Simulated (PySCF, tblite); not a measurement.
# C₂ClF₃: diradical character, part 2 of 3

tblite 0.8.0 and PySCF 2.14.0. Atoms count from 0.

## Step 8: Diradical character: CAM-B3LYP/def2-SVP, geometry of multiplicity 3

Job settings and geometry (Å):

```
{"job": {"kind": "bs", "xc": "CAM-B3LYP", "basis": "def2-SVP", "rks": true, "grid": 1}, "charge": 0, "high_spin_multiplicity": 3}
C      0.815358     0.713053    -0.031997
Cl     2.340363     0.091957     0.097157
C     -0.473844    -0.023684    -0.027725
F     -1.477843     0.833766    -0.176233
F     -0.661221    -0.692384     1.114119
F     -0.536568    -0.918728    -1.018470
```

With the program's defaults for keys left out, this is: CAM-B3LYP/def2-SVP high-spin, broken-symmetry and restricted single points, gas phase.

Output:

```text
high-spin state, multiplicity 3
final grid: 32576 points
cycle   1  E = -835.2799297300  dE = -2.783e-02  |g| = 9.089e-02  |ddm| = 4.099e-01
cycle   2  E = -835.2809429509  dE = -1.013e-03  |g| = 8.815e-02  |ddm| = 1.480e-01
cycle   3  E = -835.2840187741  dE = -3.076e-03  |g| = 1.504e-02  |ddm| = 7.156e-02
cycle   4  E = -835.2841507735  dE = -1.320e-04  |g| = 4.883e-03  |ddm| = 1.765e-02
cycle   5  E = -835.2841911611  dE = -4.039e-05  |g| = 1.356e-03  |ddm| = 1.513e-02
cycle   6  E = -835.2841937239  dE = -2.563e-06  |g| = 7.070e-04  |ddm| = 3.512e-03
cycle   7  E = -835.2841941440  dE = -4.201e-07  |g| = 2.954e-04  |ddm| = 1.518e-03
cycle   8  E = -835.2841941943  dE = -5.025e-08  |g| = 7.572e-05  |ddm| = 4.387e-04
cycle   9  E = -835.2841942010  dE = -6.779e-09  |g| = 2.492e-05  |ddm| = 1.904e-04
converged SCF energy = -835.2841942010

broken-symmetry state, M_S = 0, start: spins of the second site flipped
final grid: 32576 points
cycle   1  E = -835.2741202350  dE = -1.020e-02  |g| = 2.931e-02  |ddm| = 1.954e-01
cycle   2  E = -835.2769853549  dE = -2.865e-03  |g| = 1.556e-02  |ddm| = 1.077e-01
cycle   3  E = -835.2783953149  dE = -1.410e-03  |g| = 1.205e-02  |ddm| = 8.839e-02
cycle   4  E = -835.2788740307  dE = -4.787e-04  |g| = 6.033e-03  |ddm| = 5.235e-02
cycle   5  E = -835.2790690516  dE = -1.950e-04  |g| = 2.524e-03  |ddm| = 4.413e-02
cycle   6  E = -835.2790979684  dE = -2.892e-05  |g| = 6.853e-04  |ddm| = 2.126e-02
cycle   7  E = -835.2790992182  dE = -1.250e-06  |g| = 4.604e-04  |ddm| = 2.570e-03
cycle   8  E = -835.2790998931  dE = -6.749e-07  |g| = 3.145e-04  |ddm| = 1.423e-03
cycle   9  E = -835.2791007043  dE = -8.112e-07  |g| = 2.551e-04  |ddm| = 2.017e-03
cycle  10  E = -835.2791016758  dE = -9.715e-07  |g| = 1.764e-04  |ddm| = 3.224e-03
cycle  11  E = -835.2791023495  dE = -6.737e-07  |g| = 6.920e-05  |ddm| = 4.303e-03
cycle  12  E = -835.2791024183  dE = -6.882e-08  |g| = 2.229e-05  |ddm| = 1.611e-03
cycle  13  E = -835.2791024201  dE = -1.781e-09  |g| = 1.281e-05  |ddm| = 2.149e-04
converged SCF energy = -835.2791024201

<S^2> high spin = 2.0064, broken symmetry = 0.7569
E(HS) - E(BS) = -1117.52 cm-1
J_noodleman = 1117.52 cm-1
J_unprojected = 558.76 cm-1
J_yamaguchi = 894.33 cm-1

restricted closed-shell singlet
final grid: 32576 points
cycle   1  E = -835.2652072712  dE = -9.169e-03  |g| = 5.194e-02  |ddm| = 3.815e-01
cycle   2  E = -835.2656746663  dE = -4.674e-04  |g| = 3.339e-02  |ddm| = 1.035e-01
cycle   3  E = -835.2658969884  dE = -2.223e-04  |g| = 1.182e-02  |ddm| = 3.605e-02
cycle   4  E = -835.2659253866  dE = -2.840e-05  |g| = 2.507e-03  |ddm| = 1.363e-02
cycle   5  E = -835.2659284623  dE = -3.076e-06  |g| = 1.003e-03  |ddm| = 6.245e-03
cycle   6  E = -835.2659288449  dE = -3.826e-07  |g| = 3.050e-04  |ddm| = 2.023e-03
cycle   7  E = -835.2659288738  dE = -2.894e-08  |g| = 1.050e-04  |ddm| = 5.336e-04
cycle   8  E = -835.2659288774  dE = -3.582e-09  |g| = 3.179e-05  |ddm| = 1.522e-04
converged SCF energy = -835.2659288774
```

Wall time 6.7 s (1 thread of Arm Neoverse V2, shared host); peak memory 0.39 GiB.

Key values:

| quantity | value |
| --- | --- |
| J (Yamaguchi) | 894 cm⁻¹ |
| low less high spin, projected | 5.1 kcal/mol |
| closed shell less high spin (no spin gap: the broken-symmetry state lies far lower) | 11.5 kcal/mol |

## Step 9: Diradical character: CASSCF and SC-NEVPT2/LANL2DZ (2,2), geometry of multiplicity 3

Job settings and geometry (Å):

```
{"job": {"kind": "cas", "basis": "LANL2DZ", "active": "natural", "max": 8, "xc": "B3LYP", "x2c": false, "fc": false}, "charge": 0, "high_spin_multiplicity": 3}
C      0.815358     0.713053    -0.031997
Cl     2.340363     0.091957     0.097157
C     -0.473844    -0.023684    -0.027725
F     -1.477843     0.833766    -0.176233
F     -0.661221    -0.692384     1.114119
F     -0.536568    -0.918728    -1.018470
```

Level: CASSCF and SC-NEVPT2/LANL2DZ spin states, gas phase.

Output:

```text
start orbitals: natural orbitals of the high-spin B3LYP determinant (converged)
active space: 2 electrons in 2 orbitals, 22 closed; orbitals optimised for multiplicities 3 1
macro   0  E = -388.5420740890  dE =  0.000e+00  |g| = 7.558e-01
macro   1  E = -388.5684605524  dE = -2.639e-02  |g| = 1.847e-01
macro   2  E = -388.5720540284  dE = -3.593e-03  |g| = 9.337e-02
macro   3  E = -388.5725984966  dE = -5.445e-04  |g| = 2.794e-02
macro   4  E = -388.5726743265  dE = -7.583e-05  |g| = 9.452e-03
macro   5  E = -388.5726820336  dE = -7.707e-06  |g| = 3.474e-03
macro   6  E = -388.5726829225  dE = -8.889e-07  |g| = 8.810e-04
macro   7  E = -388.5726830102  dE = -8.768e-08  |g| = 3.531e-04
macro   8  E = -388.5726830174  dE = -7.246e-09  |g| = 1.076e-04
CASSCF converged, mean energy = -388.5726830174
2S+1 = 3  root 0  E(CAS) = -388.59195453  E(NEVPT2) = -389.09421462  occupations 1.000 1.000
2S+1 = 1  root 0  E(CAS) = -388.55341151  E(NEVPT2) = -389.06010239  occupations 1.818 0.182
2S+1 = 1  root 1  E(CAS) = -388.49820648  E(NEVPT2) = -389.01406590  occupations 1.001 0.999
2S+1 = 1  root 2  E(CAS) = -388.39035371  E(NEVPT2) = -388.92559998  occupations 1.818 0.182
D(spin-spin) = 0.7534 cm-1, E/D = 0.137
```

Run time: 2.6 s. Hardware: 1 thread of Arm Neoverse V2, shared host; peak memory 0.4 GiB.

Key values:

| quantity | value |
| --- | --- |
| J (CASSCF) | 4230 cm⁻¹ |
| J (NEVPT2) | 3743 cm⁻¹ |
| low less high spin (NEVPT2) | 21.4 kcal/mol |
| diradical index y0 | 0.18 |

## Step 10: Diradical character: CASSCF and SC-NEVPT2/def2-SVP (8,8), geometry of multiplicity 3

Job settings and geometry (Å):

```
{"job": {"kind": "cas", "basis": "def2-SVP", "active": "frontier", "max": 8, "thr": 0.005, "orbitals": "average"}, "charge": 0, "high_spin_multiplicity": 3}
C      0.815358     0.713053    -0.031997
Cl     2.340363     0.091957     0.097157
C     -0.473844    -0.023684    -0.027725
F     -1.477843     0.833766    -0.176233
F     -0.661221    -0.692384     1.114119
F     -0.536568    -0.918728    -1.018470
```

With the program's defaults for keys left out, this is: CASSCF and SC-NEVPT2/def2-SVP spin states, gas phase.

Output:

```text
start orbitals: natural orbitals of the high-spin HF determinant (converged)
active space: 8 electrons in 8 orbitals, 24 closed; orbitals optimised for multiplicities 3 1
macro   0  E = -832.9953845272  dE =  0.000e+00  |g| = 1.881e-01
macro   1  E = -833.0053995031  dE = -1.001e-02  |g| = 5.507e-02
macro   2  E = -833.0166200218  dE = -1.122e-02  |g| = 1.663e-01
macro   3  E = -833.0222276300  dE = -5.608e-03  |g| = 1.897e-01
macro   4  E = -833.0301150152  dE = -7.887e-03  |g| = 4.764e-02
macro   5  E = -833.0346782041  dE = -4.563e-03  |g| = 5.688e-02
macro   6  E = -833.0366002390  dE = -1.922e-03  |g| = 5.453e-02
macro   7  E = -833.0381026885  dE = -1.502e-03  |g| = 3.133e-02
macro   8  E = -833.0391852929  dE = -1.083e-03  |g| = 3.174e-02
macro   9  E = -833.0399401223  dE = -7.548e-04  |g| = 3.637e-02
macro  10  E = -833.0404494846  dE = -5.094e-04  |g| = 2.270e-02
macro  11  E = -833.0408000504  dE = -3.506e-04  |g| = 1.544e-02
macro  12  E = -833.0410209528  dE = -2.209e-04  |g| = 1.801e-02
macro  13  E = -833.0411503859  dE = -1.294e-04  |g| = 5.115e-03
macro  14  E = -833.0413451585  dE = -1.948e-04  |g| = 1.536e-02
macro  15  E = -833.0414926014  dE = -1.474e-04  |g| = 2.092e-02
macro  16  E = -833.0416170016  dE = -1.244e-04  |g| = 1.425e-02
macro  17  E = -833.0417177935  dE = -1.008e-04  |g| = 3.695e-03
macro  18  E = -833.0417500483  dE = -3.225e-05  |g| = 5.231e-03
macro  19  E = -833.0417639877  dE = -1.394e-05  |g| = 3.691e-03
macro  20  E = -833.0417735651  dE = -9.577e-06  |g| = 1.657e-03
macro  21  E = -833.0417768414  dE = -3.276e-06  |g| = 1.515e-03
macro  22  E = -833.0417788692  dE = -2.028e-06  |g| = 1.090e-03
macro  23  E = -833.0417798732  dE = -1.004e-06  |g| = 6.453e-04
macro  24  E = -833.0417804380  dE = -5.648e-07  |g| = 4.213e-04
macro  25  E = -833.0417806764  dE = -2.383e-07  |g| = 3.449e-04
macro  26  E = -833.0417807598  dE = -8.346e-08  |g| = 1.629e-04
CASSCF converged, mean energy = -833.0417807598
2S+1 = 3  root 0  E(CAS) = -833.04782972  E(NEVPT2) = -833.89272391  occupations 1.993 1.985 1.969 1.006 1.001 0.031 0.010 0.004
2S+1 = 3  root 1  E(CAS) = -832.80282555  occupations 1.992 1.978 1.973 1.004 0.999 0.027 0.015 0.010
2S+1 = 1  root 0  E(CAS) = -833.03573180  E(NEVPT2) = -833.87792219  occupations 1.991 1.977 1.970 1.883 0.122 0.032 0.014 0.011
2S+1 = 1  root 1  E(CAS) = -832.96628434  occupations 1.988 1.981 1.968 1.012 1.006 0.031 0.010 0.006
2S+1 = 1  root 2  E(CAS) = -832.87851598  occupations 1.989 1.976 1.949 1.898 0.151 0.029 0.006 0.003
D(spin-spin) = 0.7088 cm-1, E/D = 0.143
D(spin-orbit) = 1.8091 cm-1, D(total) = 2.4997 cm-1, E/D = 0.043
```

It took 5.9 s on 1 thread of Arm Neoverse V2, shared host; peak memory 0.4 GiB.

In short:

| quantity | value |
| --- | --- |
| low less high spin (NEVPT2) | 9.3 kcal/mol |
| diradical index y0 | 0.12 |
| zero-field D | 2.500 cm⁻¹ |

## Step 11: Diradical character: CASSCF and SC-NEVPT2/def2-SVP (2,2), geometry of multiplicity 1

Job settings and geometry (Å):

```
{"job": {"kind": "cas", "basis": "def2-SVP", "active": "magnetic"}, "charge": 0, "high_spin_multiplicity": 3}
C      0.801908     0.848418    -0.049163
Cl     2.197983    -0.048862     0.121761
C     -0.455495    -0.004012    -0.032741
F     -1.524118     0.764168    -0.180175
F     -0.570883    -0.661104     1.122055
F     -0.443150    -0.894626    -1.024885
```

Level: CASSCF and SC-NEVPT2/def2-SVP spin states, gas phase.

Output:

```text
start orbitals: natural orbitals of the high-spin HF determinant (converged)
active space: 2 electrons in 2 orbitals, 27 closed; orbitals optimised for multiplicities 3 1
macro   0  E = -832.9884318299  dE =  0.000e+00  |g| = 1.882e-01
macro   1  E = -832.9922613295  dE = -3.829e-03  |g| = 4.677e-02
macro   2  E = -832.9926776812  dE = -4.164e-04  |g| = 1.817e-02
macro   3  E = -832.9927163607  dE = -3.868e-05  |g| = 6.958e-03
macro   4  E = -832.9927234033  dE = -7.043e-06  |g| = 2.576e-03
macro   5  E = -832.9927241477  dE = -7.444e-07  |g| = 9.730e-04
macro   6  E = -832.9927242479  dE = -1.002e-07  |g| = 2.822e-04
macro   7  E = -832.9927242585  dE = -1.060e-08  |g| = 9.290e-05
CASSCF converged, mean energy = -832.9927242585
2S+1 = 3  root 0  E(CAS) = -832.99653529  E(NEVPT2) = -833.89217919  occupations 1.000 1.000
2S+1 = 1  root 0  E(CAS) = -832.98891323  E(NEVPT2) = -833.89182208  occupations 1.872 0.128
2S+1 = 1  root 1  E(CAS) = -832.88933537  E(NEVPT2) = -833.82441997  occupations 1.001 0.999
2S+1 = 1  root 2  E(CAS) = -832.76969839  E(NEVPT2) = -833.71473820  occupations 1.872 0.128
D(spin-spin) = 0.6995 cm-1, E/D = 0.203
D(spin-orbit) = 19.6471 cm-1, D(total) = 20.3291 cm-1, E/D = 0.007
```

Wall time 2.2 s (1 thread of Arm Neoverse V2, shared host); peak memory 0.4 GiB.

The zero-field D of this run is left out: the singlet lies so near the triplet that second-order spin-orbit theory fails.

In short:

| quantity | value |
| --- | --- |
| low less high spin (NEVPT2) | 0.2 kcal/mol |
| diradical index y0 | 0.13 |

## Step 12: Diradical character: HF/def2-SVP, geometry of multiplicity 1

Settings changed since step 11:

```diff
@@ -1,2 +1,2 @@
-{"job": {"kind": "cas", "basis": "def2-SVP", "active": "magnetic"}, "charge": 0, "high_spin_multiplicity": 3}
+{"job": {"kind": "bs", "xc": "HF", "basis": "def2-SVP", "rks": true, "grid": 1}, "charge": 0, "high_spin_multiplicity": 3}
 C      0.801908     0.848418    -0.049163
```

Level: HF/def2-SVP high-spin, broken-symmetry and restricted single points, gas phase.

Output:

```text
high-spin state, multiplicity 3
final grid: 68976 points
cycle   1  E = -832.7520317745  dE =  1.140e+00  |g| = 7.167e-01  |ddm| = 1.956e+00
cycle   2  E = -832.9214904550  dE = -1.695e-01  |g| = 4.368e-01  |ddm| = 8.290e-01
cycle   3  E = -832.9958955196  dE = -7.441e-02  |g| = 7.339e-02  |ddm| = 3.327e-01
cycle   4  E = -833.0030686433  dE = -7.173e-03  |g| = 3.188e-02  |ddm| = 1.329e-01
cycle   5  E = -833.0050737204  dE = -2.005e-03  |g| = 1.543e-02  |ddm| = 7.615e-02
cycle   6  E = -833.0056624988  dE = -5.888e-04  |g| = 6.281e-03  |ddm| = 5.080e-02
cycle   7  E = -833.0057507020  dE = -8.820e-05  |g| = 2.517e-03  |ddm| = 2.188e-02
cycle   8  E = -833.0057598767  dE = -9.175e-06  |g| = 9.043e-04  |ddm| = 7.143e-03
cycle   9  E = -833.0057609374  dE = -1.061e-06  |g| = 3.736e-04  |ddm| = 2.226e-03
cycle  10  E = -833.0057611524  dE = -2.150e-07  |g| = 1.643e-04  |ddm| = 1.036e-03
cycle  11  E = -833.0057612015  dE = -4.912e-08  |g| = 4.886e-05  |ddm| = 5.898e-04
cycle  12  E = -833.0057612052  dE = -3.636e-09  |g| = 2.109e-05  |ddm| = 1.283e-04
converged SCF energy = -833.0057612052

broken-symmetry state, M_S = 0, start: spins of the second site flipped
final grid: 32576 points
cycle   1  E = -832.9833157855  dE = -1.926e-02  |g| = 5.285e-02  |ddm| = 2.236e-01
cycle   2  E = -832.9893348297  dE = -6.019e-03  |g| = 3.231e-02  |ddm| = 1.170e-01
cycle   3  E = -832.9935813532  dE = -4.247e-03  |g| = 1.670e-02  |ddm| = 1.298e-01
cycle   4  E = -832.9949708131  dE = -1.389e-03  |g| = 7.884e-03  |ddm| = 8.587e-02
cycle   5  E = -832.9952237509  dE = -2.529e-04  |g| = 3.348e-03  |ddm| = 3.939e-02
cycle   6  E = -832.9952667004  dE = -4.295e-05  |g| = 1.397e-03  |ddm| = 1.751e-02
cycle   7  E = -832.9952726403  dE = -5.940e-06  |g| = 5.961e-04  |ddm| = 6.817e-03
cycle   8  E = -832.9952736079  dE = -9.676e-07  |g| = 3.607e-04  |ddm| = 1.823e-03
cycle   9  E = -832.9952740838  dE = -4.758e-07  |g| = 2.502e-04  |ddm| = 1.272e-03
cycle  10  E = -832.9952743682  dE = -2.845e-07  |g| = 2.021e-04  |ddm| = 9.454e-04
cycle  11  E = -832.9952747923  dE = -4.240e-07  |g| = 1.132e-04  |ddm| = 2.031e-03
cycle  12  E = -832.9952749315  dE = -1.392e-07  |g| = 5.264e-05  |ddm| = 1.420e-03
cycle  13  E = -832.9952749524  dE = -2.094e-08  |g| = 2.286e-05  |ddm| = 6.131e-04
cycle  14  E = -832.9952749541  dE = -1.728e-09  |g| = 1.322e-05  |ddm| = 1.310e-04
converged SCF energy = -832.9952749541

<S^2> high spin = 2.0170, broken symmetry = 0.7209
E(HS) - E(BS) = -2301.47 cm-1
J_noodleman = 2301.47 cm-1
J_unprojected = 1150.73 cm-1
J_yamaguchi = 1775.74 cm-1

restricted closed-shell singlet
final grid: 32576 points
cycle   1  E = -832.9766678809  dE = -1.327e-02  |g| = 4.441e-02  |ddm| = 3.343e-01
cycle   2  E = -832.9777443843  dE = -1.077e-03  |g| = 1.785e-02  |ddm| = 8.928e-02
cycle   3  E = -832.9779559550  dE = -2.116e-04  |g| = 8.526e-03  |ddm| = 3.660e-02
cycle   4  E = -832.9780172455  dE = -6.129e-05  |g| = 2.878e-03  |ddm| = 2.194e-02
cycle   5  E = -832.9780243044  dE = -7.059e-06  |g| = 1.131e-03  |ddm| = 6.560e-03
cycle   6  E = -832.9780256694  dE = -1.365e-06  |g| = 3.095e-04  |ddm| = 3.484e-03
cycle   7  E = -832.9780257619  dE = -9.247e-08  |g| = 9.894e-05  |ddm| = 1.004e-03
cycle   8  E = -832.9780257697  dE = -7.822e-09  |g| = 2.789e-05  |ddm| = 3.633e-04
converged SCF energy = -832.9780257697
```

It took 1.5 s on 1 thread of Arm Neoverse V2, shared host; peak memory 0.4 GiB.

From this job:

| quantity | value |
| --- | --- |
| J (Yamaguchi) | 1776 cm⁻¹ |
| low less high spin, projected | 10.2 kcal/mol |
| closed shell less high spin (no spin gap: the broken-symmetry state lies far lower) | 17.4 kcal/mol |

[end of part 2 of 3]
